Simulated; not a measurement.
C4⁺. Charge 1, multiplicity 2. Geometry r2SCAN-D4/def2-TZVP; atoms count from 1.

| atom | x (Å) | y (Å) | z (Å) |
| --- | --- | --- | --- |
| C1 | 0.6826 | -1.6963 | 0.5045 |
| C2 | -0.2347 | 0.5836 | -0.1744 |
| C3 | 0.2348 | -0.5913 | 0.1808 |
| C4 | -0.6827 | 1.7041 | -0.5109 |

The charge 1 doublet is spin-contaminated (final ⟨S²⟩ up to 1.75, 0.75 for a pure state). Another isomer (doublet) lies 0.74 eV lower at PBE0-D4/def2-TZVP; other spin states weren't run for this one.

Estimate the Mulliken populations from the PBE0/def2-TZVP orbitals of the program.


```
atom  charge (e)  spin (α − β)
  C1        0.27          0.61
  C2        0.24         -0.08
  C3        0.23          0.29
  C4        0.26          0.18
```
Mulliken values depend strongly on the basis.

Where does the spin sit?

Summed by element: C 1.00, of 1 unpaired in all. Largest on single atoms: C1 0.61, C3 0.29, C4 0.18.

And the Mayer bond orders between heavy atoms (over 0.3)?

C1–C3 1.61 (1.24 Å); C2–C3 1.98 (1.31 Å); C2–C4 1.52 (1.25 Å).
